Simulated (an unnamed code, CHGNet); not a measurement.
For chalcopyrite CdSnP2, the machine-learned potential CHGNet 0.3.0 (trained on PBE and PBE+U data) gives:

```
Item                  Result
------------------  --------
lattice constant a   5.985 Å
c axis length       11.799 Å
```

Task: What does r²SCAN (unnamed code, PAW) give for the same quantities?

Result: 
- lattice constant a: 5.933 Å (decreases by 0.9 %)
- lattice parameter c: 11.599 Å (decreases by 1.7 %)

Changes are worked out from the printed values.

Unless a cell is named, each level is at its own relaxed cell (CHGNet 0.3.0 26.41, r²SCAN 25.52 Å³/atom).

Caveats: the relaxation could not lower the start's symmetry, so the cell can be a saddle point above a distorted one (CHGNet 0.3.0, r²SCAN). The unnamed code's density-functional and Hartree–Fock values are scalar-relativistic unless marked +SOC, with PAW data made under PBE.
